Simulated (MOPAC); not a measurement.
# CH6SSi (SMILES C[SiH2]S): a chain of runs

We compute a geometry optimisation (singlet CH6SSi, PM6-D3H4), then vibrational wavenumbers (singlet CH6SSi, PM6-D3H4), then energy and one-electron properties (singlet CH6SSi, PM6-D3H4), then the vertical excitations (singlet CH6SSi, INDO/S(8 orbitals)), then the energy (doublet CH6SSi−, PM6-D3H4), then a structure relaxation (doublet CH6SSi−, PM6-D3H4) of CH6SSi. 

Program for the calculation: MOPAC 23.2.5.

5 further runs of the same task are left out: 2 that didn't finish, 3 set aside as unsound or not needed.

### 1 The molecule

The species is CH6SSi (9 atoms), meant as a singlet with charge 0. As SMILES, `C[SiH2]S`. The coordinates come from a GFN2-xTB relaxation. This is one conformer, not always the lowest. The run starts from this shape.

Bond lengths: C1–Si2 1.888 Å, Si2–S3 2.157 Å, C1–H4 1.087 Å, C1–H5 1.086 Å, C1–H6 1.087 Å, Si2–H7 1.461 Å, Si2–H8 1.461 Å, S3–H9 1.323 Å. Some angles: C1–Si2–S3 106.0°, C1–Si2–H7 112.6°, C1–Si2–H8 112.7°, S3–Si2–H7 107.1°, S3–Si2–H8 107.1°, Si2–C1–H4 111.3°, Si2–C1–H5 110.8°, Si2–C1–H6 111.2°, Si2–S3–H9 96.4°, H7–Si2–H8 110.9°.

### 2 A geometry optimisation at PM6-D3H4 (run 1)

Contents of calc.mop:

```
PM6-D3H4 GNORM=0.5 CYCLES=300 GRADIENTS AUX(PRECISION=9) THREADS=1
PM6-D3H4 optimise

C     -0.720050 1     0.813920 1    -0.808280 1
Si     0.500060 1    -0.402040 1    -0.035870 1
S     -0.041700 1    -0.543900 1     2.047360 1
H     -1.744620 1     0.469760 1    -0.694490 1
H     -0.523740 1     0.936420 1    -1.868960 1
H     -0.649430 1     1.792040 1    -0.339790 1
H      1.879410 1     0.075150 1    -0.090480 1
H      0.389780 1    -1.744970 1    -0.599910 1
H      0.910280 1    -1.396390 1     2.390410 1
```

On the command line:

```console
$ mopac calc.mop
```

calc.out:

```text
MOPAC v23.2.5
PM6-D3H4 CALCULATION RESULTS

 *  PM6-D3H4   - CORRECT DISPERSION AND HYDROGEN BOND TERMS USING THE D3H4 METHOD
 *  THREADS=1  - MULTI-THREADING NOT USED
 *  CYCLES=    - DO A MAXIMUM OF 300 STEPS
 *  GNORM      - EXIT WHEN GRADIENT NORM DROPS BELOW 0.500
 *  AUX        - OUTPUT AUXILIARY INFORMATION
 *  GRADIENTS  - ALL GRADIENTS TO BE PRINTED
PM6-D3H4 GNORM=0.5 CYCLES=300 GRADIENTS AUX(PRECISION=9) THREADS=1
 PM6-D3H4 optimise

   ATOM   CHEMICAL          X               Y               Z
  NUMBER   SYMBOL      (ANGSTROMS)     (ANGSTROMS)     (ANGSTROMS)

     1       C         -0.72005000  *   0.81392000  *  -0.80828000  *
     2      Si          0.50006000  *  -0.40204000  *  -0.03587000  *
     3       S         -0.04170000  *  -0.54390000  *   2.04736000  *
     4       H         -1.74462000  *   0.46976000  *  -0.69449000  *
     5       H         -0.52374000  *   0.93642000  *  -1.86896000  *
     6       H         -0.64943000  *   1.79204000  *  -0.33979000  *
     7       H          1.87941000  *   0.07515000  *  -0.09048000  *
     8       H          0.38978000  *  -1.74497000  *  -0.59991000  *
     9       H          0.91028000  *  -1.39639000  *   2.39041000  *

          CARTESIAN COORDINATES

    NO.       ATOM           X           Y           Z

     1         C         -0.7201      0.8139     -0.8083
     2        Si          0.5001     -0.4020     -0.0359
     3         S         -0.0417     -0.5439      2.0474
     4         H         -1.7446      0.4698     -0.6945
     5         H         -0.5237      0.9364     -1.8690
     6         H         -0.6494      1.7920     -0.3398
     7         H          1.8794      0.0752     -0.0905
     8         H          0.3898     -1.7450     -0.5999
     9         H          0.9103     -1.3964      2.3904

           Empirical Formula: C H6 Si S  =     9 atoms

      MOLECULAR POINT GROUP   :   Cs

      RHF CALCULATION, NO. OF DOUBLY OCCUPIED LEVELS = 10

          Geometry optimization using EF

          DIAGONAL MATRIX USED AS START HESSIAN

 CYCLE:     1 TIME:   0.004 TIME LEFT:  2.00D  GRAD.:    62.724 HEAT: -18.37236
 CYCLE:     2 TIME:   0.004 TIME LEFT:  2.00D  GRAD.:    37.407 HEAT: -19.71011
 CYCLE:     3 TIME:   0.004 TIME LEFT:  2.00D  GRAD.:    17.864 HEAT: -20.32280
 CYCLE:     4 TIME:   0.004 TIME LEFT:  2.00D  GRAD.:    23.298 HEAT: -20.34855
 CYCLE:     5 TIME:   0.004 TIME LEFT:  2.00D  GRAD.:     6.518 HEAT: -20.60388
 CYCLE:     6 TIME:   0.000 TIME LEFT:  2.00D  GRAD.:     6.669 HEAT: -20.67516
 CYCLE:     7 TIME:   0.004 TIME LEFT:  2.00D  GRAD.:    10.050 HEAT: -20.70858
 CYCLE:     8 TIME:   0.000 TIME LEFT:  2.00D  GRAD.:     3.371 HEAT: -20.75772
 CYCLE:     9 TIME:   0.004 TIME LEFT:  2.00D  GRAD.:     2.800 HEAT: -20.77095
 CYCLE:    10 TIME:   0.004 TIME LEFT:  2.00D  GRAD.:     2.521 HEAT: -20.78632
 CYCLE:    11 TIME:   0.000 TIME LEFT:  2.00D  GRAD.:     1.859 HEAT: -20.79973
 CYCLE:    12 TIME:   0.004 TIME LEFT:  2.00D  GRAD.:     0.996 HEAT: -20.80331
 CYCLE:    13 TIME:   0.000 TIME LEFT:  2.00D  GRAD.:     0.803 HEAT: -20.80540
 CYCLE:    14 TIME:   0.004 TIME LEFT:  2.00D  GRAD.:     1.021 HEAT: -20.80735
 CYCLE:    15 TIME:   0.000 TIME LEFT:  2.00D  GRAD.:     1.134 HEAT: -20.81015
 CYCLE:    16 TIME:   0.004 TIME LEFT:  2.00D  GRAD.:     0.858 HEAT: -20.81260
 CYCLE:    17 TIME:   0.004 TIME LEFT:  2.00D  GRAD.:     0.683 HEAT: -20.81370
 CYCLE:    18 TIME:   0.000 TIME LEFT:  2.00D  GRAD.:     0.793 HEAT: -20.81545
 CYCLE:    19 TIME:   0.004 TIME LEFT:  2.00D  GRAD.:     0.725 HEAT: -20.81625
 CYCLE:    20 TIME:   0.000 TIME LEFT:  2.00D  GRAD.:     0.367 HEAT: -20.81713

     GRADIENT =  0.36739 IS LESS THAN CUTOFF =  0.50000

 -------------------------------------------------------------------------------
 PM6-D3H4 GNORM=0.5 CYCLES=300 GRADIENTS AUX(PRECISION=9) THREADS=1
 PM6-D3H4 optimise

     GEOMETRY OPTIMISED USING EIGENVECTOR FOLLOWING (EF).
     SCF FIELD WAS ACHIEVED

                              PM6-D3H4 CALCULATION

          FINAL HEAT OF FORMATION =        -20.81714 KCAL/MOL =     -87.09889 KJ/MOL

          COSMO AREA              =        117.99 SQUARE ANGSTROMS
          COSMO VOLUME            =        108.33 CUBIC ANGSTROMS

          GRADIENT NORM           =          0.36739          =       0.12246 PER ATOM
          IONIZATION POTENTIAL    =          9.146020 EV
          HOMO LUMO ENERGIES (EV) =         -9.146 -0.074
          NO. OF FILLED LEVELS    =         10
          MOLECULAR WEIGHT        =         78.2039         POINT GROUP:  Cs

          MOLECULAR DIMENSIONS (Angstroms)

            Atom       Atom       Distance
            H     9    H     5     5.13839
            H     6    H     8     3.32230
            H     7    H     4     3.25145

          SCF CALCULATIONS        =         23

          WALL-CLOCK TIME         =      0.059 SECONDS
          COMPUTATION TIME        =      0.040 SECONDS

          LARGEST ATOMIC GRADIENTS

          Atom     Label                     Cartesian Gradients           Cartesian Coordinates       |Gradient|
                                           X          Y          Z        X          Y          Z

             2      Si                  -0.165      0.064     -0.036    0.47305   -0.38062   -0.03279      0.181
             1       C                  -0.171      0.013      0.022   -0.70824    0.80463   -0.81092      0.173
             6       H                   0.096      0.089     -0.001   -0.62638    1.82010   -0.34728      0.131
             8       H                   0.109     -0.064     -0.001    0.38627   -1.70850   -0.66358      0.127
             3       S                   0.076     -0.004     -0.101   -0.03296   -0.55527    2.06360      0.126
             5       H                   0.093     -0.019      0.003   -0.45954    0.88562   -1.90192      0.095
             7       H                   0.005     -0.048      0.072    1.86057    0.09751   -0.15391      0.087
             4       H                  -0.042     -0.051      0.045   -1.76521    0.45169   -0.70784      0.080
             9       H                   0.000      0.020     -0.003    0.91852   -1.43128    2.47255      0.020

       FINAL  POINT  AND  DERIVATIVES

   PARAMETER     ATOM    TYPE            VALUE        GRADIENT
      1          1  C    CARTESIAN X    -0.708244     -0.171157  KCAL/ANGSTROM
      2          1  C    CARTESIAN Y     0.804631      0.012849  KCAL/ANGSTROM
      3          1  C    CARTESIAN Z    -0.810919      0.022099  KCAL/ANGSTROM
      4          2 Si    CARTESIAN X     0.473050     -0.165271  KCAL/ANGSTROM
      5          2 Si    CARTESIAN Y    -0.380625      0.064332  KCAL/ANGSTROM
      6          2 Si    CARTESIAN Z    -0.032790     -0.035671  KCAL/ANGSTROM
      7          3  S    CARTESIAN X    -0.032962      0.075778  KCAL/ANGSTROM
      8          3  S    CARTESIAN Y    -0.555267     -0.004097  KCAL/ANGSTROM
      9          3  S    CARTESIAN Z     2.063602     -0.101131  KCAL/ANGSTROM
     10          4  H    CARTESIAN X    -1.765215     -0.042227  KCAL/ANGSTROM
     11          4  H    CARTESIAN Y     0.451690     -0.051110  KCAL/ANGSTROM
     12          4  H    CARTESIAN Z    -0.707839      0.044565  KCAL/ANGSTROM
     13          5  H    CARTESIAN X    -0.459536      0.092600  KCAL/ANGSTROM
     14          5  H    CARTESIAN Y     0.885624     -0.019107  KCAL/ANGSTROM
     15          5  H    CARTESIAN Z    -1.901920      0.003015  KCAL/ANGSTROM
     16          6  H    CARTESIAN X    -0.626379      0.095549  KCAL/ANGSTROM
     17          6  H    CARTESIAN Y     1.820097      0.089079  KCAL/ANGSTROM
     18          6  H    CARTESIAN Z    -0.347277     -0.000905  KCAL/ANGSTROM
     19          7  H    CARTESIAN X     1.860566      0.005306  KCAL/ANGSTROM
     20          7  H    CARTESIAN Y     0.097509     -0.047856  KCAL/ANGSTROM
     21          7  H    CARTESIAN Z    -0.153911      0.071954  KCAL/ANGSTROM
     22          8  H    CARTESIAN X     0.386266      0.109029  KCAL/ANGSTROM
     23          8  H    CARTESIAN Y    -1.708499     -0.064182  KCAL/ANGSTROM
     24          8  H    CARTESIAN Z    -0.663575     -0.000995  KCAL/ANGSTROM
     25          9  H    CARTESIAN X     0.918521      0.000393  KCAL/ANGSTROM
     26          9  H    CARTESIAN Y    -1.431284      0.020091  KCAL/ANGSTROM
     27          9  H    CARTESIAN Z     2.472546     -0.002931  KCAL/ANGSTROM

   ATOM   CHEMICAL          X               Y               Z
  NUMBER   SYMBOL      (ANGSTROMS)     (ANGSTROMS)     (ANGSTROMS)

     1       C         -0.70824412  *   0.80463117  *  -0.81091857  *
     2      Si          0.47304981  *  -0.38062456  *  -0.03278995  *
     3       S         -0.03296189  *  -0.55526688  *   2.06360247  *
     4       H         -1.76521476  *   0.45168996  *  -0.70783915  *
     5       H         -0.45953617  *   0.88562424  *  -1.90192025  *
     6       H         -0.62637889  *   1.82009735  *  -0.34727654  *
     7       H          1.86056612  *   0.09750851  *  -0.15391142  *
     8       H          0.38626614  *  -1.70849869  *  -0.66357506  *
     9       H          0.91852088  *  -1.43128438  *   2.47254586  *

                             CARTESIAN COORDINATES

   1    C       -0.708244122     0.804631171    -0.810918571
   2   Si        0.473049814    -0.380624561    -0.032789951
   3    S       -0.032961886    -0.555266877     2.063602472
   4    H       -1.765214765     0.451689957    -0.707839154
   5    H       -0.459536167     0.885624241    -1.901920250
   6    H       -0.626378886     1.820097347    -0.347276545
   7    H        1.860566120     0.097508515    -0.153911415
   8    H        0.386266137    -1.708498688    -0.663575061
   9    H        0.918520885    -1.431284378     2.472545861

           Empirical Formula: C H6 Si S  =     9 atoms

      MOLECULAR POINT GROUP   :   Cs

                  EIGENVALUES
 -29.87918 -24.74786 -17.18193 -14.18662 -14.06637 -13.04193 -11.51786 -11.08899
  -9.85118  -9.14602  -0.07350   0.27720   0.73206   1.02197   1.04732   1.51840
   1.63363   2.16593   2.33847   2.36714   2.37595   3.44883   3.90262   4.42807
   4.57859   5.55556   5.63551   6.66798

              NET ATOMIC CHARGES AND DIPOLE CONTRIBUTIONS

  ATOM NO.   TYPE          CHARGE      No. of ELECS.   s-Pop       p-Pop       d-Pop
    1          C          -0.780774        4.7808     1.08564     3.69514
    2         Si           0.453261        3.5467     1.16908     1.68746     0.69019
    3          S          -0.508024        6.5080     1.91142     4.49125     0.10535
    4          H           0.204642        0.7954     0.79536
    5          H           0.201749        0.7983     0.79825
    6          H           0.204626        0.7954     0.79537
    7          H           0.005660        0.9943     0.99434
    8          H           0.005740        0.9943     0.99426
    9          H           0.213120        0.7869     0.78688
 DIPOLE           X         Y         Z       TOTAL
 POINT-CHG.     1.972    -0.910    -2.437     3.264
 HYBRID        -1.292     0.889     0.574     1.670
 SUM            0.680    -0.021    -1.864     1.984

          ATOMIC ORBITAL ELECTRON POPULATIONS

     Atom    s        px        py        pz      x^2-y^2     xz        z^2       yz        xy
    1  C   1.08564   1.24328   1.24690   1.20495
    2 Si   1.16908   0.62277   0.64117   0.42352   0.20589   0.06739   0.15390   0.15647   0.10653
    3  S   1.91142   1.49903   1.58500   1.40722   0.00371   0.01541   0.02779   0.00935   0.04908
    4  H   0.79536
    5  H   0.79825
    6  H   0.79537
    7  H   0.99434
    8  H   0.99426
    9  H   0.78688

 *                    *
 * JOB ENDED NORMALLY *
 *                    *

 TOTAL JOB TIME:             0.06 SECONDS

 == MOPAC DONE ==
```

It took 0.08 s on 1 thread of Intel Xeon 6975P-C (Granite Rapids), shared host.

The path in brief:

| step | energy from the first frame kept (eV) | largest force (eV/Å) |
| --- | --- | --- |
| 0 | 0.0000 | 1.3064 |
| 1 | -0.0580 | 1.2893 |
| 2 | -0.0846 | 0.5435 |
| 3 | -0.0857 | 0.7080 |
| 4 | -0.0968 | 0.1274 |
| 5 | -0.0999 | 0.1523 |
| 6 | -0.1013 | 0.2942 |
| 7 | -0.1034 | 0.0630 |
| 8 | -0.1040 | 0.0604 |
| 9 | -0.1047 | 0.0467 |
| 10 | -0.1053 | 0.0417 |
| 11 | -0.1054 | 0.0211 |
| 12 | -0.1055 | 0.0165 |
| 13 | -0.1056 | 0.0202 |
| 14 | -0.1057 | 0.0320 |
| 15 | -0.1058 | 0.0264 |
| 16 | -0.1059 | 0.0173 |
| 17 | -0.1059 | 0.0210 |
| 18 | -0.1060 | 0.0163 |
| 19 | -0.1060 | 0.0078 |

After the run. Bond lengths: C1–Si2 1.845 Å, Si2–S3 2.164 Å, C1–H4 1.119 Å, C1–H5 1.122 Å, C1–H6 1.119 Å, Si2–H7 1.473 Å, Si2–H8 1.473 Å, S3–H9 1.356 Å. Some angles: C1–Si2–S3 108.1°, C1–Si2–H7 111.1°, C1–Si2–H8 111.1°, S3–Si2–H7 109.0°, S3–Si2–H8 109.2°, Si2–C1–H4 111.3°, Si2–C1–H5 108.3°, Si2–C1–H6 111.2°, Si2–S3–H9 100.4°, H7–Si2–H8 108.2°.

### 3 The harmonic vibrations at PM6-D3H4 (run 2)

Contents of mol.mop:

```
pm6-d3h4 thermo precise force aux(precision=6) t=10m threads=1
job CH6SSi
C[SiH2]S
C     -0.708244 +1     0.804631 +1    -0.810919 +1
Si     0.473050 +1    -0.380625 +1    -0.032790 +1
S     -0.032962 +1    -0.555267 +1     2.063602 +1
H     -1.765215 +1     0.451690 +1    -0.707839 +1
H     -0.459536 +1     0.885624 +1    -1.901920 +1
H     -0.626379 +1     1.820097 +1    -0.347277 +1
H      1.860566 +1     0.097509 +1    -0.153911 +1
H      0.386266 +1    -1.708499 +1    -0.663575 +1
H      0.918521 +1    -1.431284 +1     2.472546 +1
```

On the command line:

```console
$ mopac mol.mop
```

mol.out, cut to the lines that bear on the results:

```text
MOPAC v23.2.5
PM6-D3H4 CALCULATION RESULTS
[...]
           Empirical Formula: C H6 Si S  =     9 atoms
      MOLECULAR POINT GROUP   :   Cs
[...]
 DIPOLE           X         Y         Z       TOTAL
 POINT-CHG.     0.819    -3.160    -0.015     3.264
 HYBRID        -1.156     1.205     0.006     1.670
 SUM           -0.337    -1.955    -0.009     1.984
          GRADIENT NORM =   0.37055
[...]
           FORCE CONSTANT IN CARTESIAN COORDINATES (Millidynes/A)
    ATOM   CHEMICAL       X               Y               Z
   NUMBER   SYMBOL  FORCE CONSTANT  FORCE CONSTANT  FORCE CONSTANT
      1       C        5.743572        5.533558        5.589514
      2      Si        5.340345        4.117021        4.337085
      3       S        4.330332        2.313630        0.135136
      4       H        0.972044        1.345193        2.889891
      5       H        0.824425        3.693306        0.573899
      6       H        0.974408        1.345969        2.886749
      7       H        0.605723        0.782206        1.805904
      8       H        0.607206        0.782710        1.803918
      9       H        4.061605        0.240534        0.007387
[...]
 * JOB ENDED NORMALLY *
[...]
```

Run time: 0.42 s. Hardware: 1 thread of Intel Xeon 6975P-C (Granite Rapids), shared host.

(Part 1 of 4 ends here.)
